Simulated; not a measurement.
SO, multiplicity 3 (the spin of the measured ground state), most abundant isotopes (15.9949 and 31.9721 u). Constants from fifth-degree fits in 1/R to seven points on the lowest solution found; no spin–orbit coupling, no relativity up to Kr; ω_e x_e and α_e move by some per cent with the fit.

Frozen-core correlation.

The values were computed with an electronic-structure code (Gaussian basis) for Hartree–Fock, density functionals and correlated methods. Each number belongs to the level named beside it.

Total energies (hartree; each atom in its lowest state at that level) and vibrational constants (cm⁻¹):

```json
[
 {"level": "PBE/def2-TZVPP", "E(SO) at r_e": "-473.172049", "E(O)": "-75.009672", "E(S)": "-397.938368", "ω_e": "1110", "ω_e x_e": "5.7"},
 {"level": "B3LYP/def2-TZVPP", "E(SO) at r_e": "-473.429270", "E(O)": "-75.096275", "E(S)": "-398.132399", "ω_e": "1157", "ω_e x_e": "5.6"},
 {"level": "wB97M-V/def2-TZVPP", "E(SO) at r_e": "-473.369644", "E(O)": "-75.077171", "E(S)": "-398.090714", "ω_e": "1211", "ω_e x_e": "5.2"},
 {"level": "CCSD(T)/def2-QZVPP", "E(SO) at r_e": "-472.856996", "E(O)": "-74.994067", "E(S)": "-397.668694", "ω_e": "1158", "ω_e x_e": "6.0"}
]
```

### Question
Work out D_e and D₀ in eV.

### Answer

D_e = E(O) + E(S) − E(molecule), times 27.2114 eV; D₀ = D_e − (ω_e/2 − ω_e x_e/4)/8065.54.
- PBE/def2-TZVPP: D_e = 6.096, zero point 0.069, D₀ = 6.027 eV, 0.67 eV from the measured value
- B3LYP/def2-TZVPP: D_e = 5.458, zero point 0.072, D₀ = 5.387 eV, 0.03 eV from the measured value
- wB97M-V/def2-TZVPP: D_e = 5.490, zero point 0.075, D₀ = 5.415 eV, 0.06 eV from the measured value
- CCSD(T)/def2-QZVPP: D_e = 5.285, zero point 0.072, D₀ = 5.214 eV, -0.14 eV from the measured value
Measured D₀ = 5.355 eV [from 0 K enthalpies of formation in NIST CCCBDB]; it holds the spin–orbit terms that these runs lack.

The program is a first-principles code.
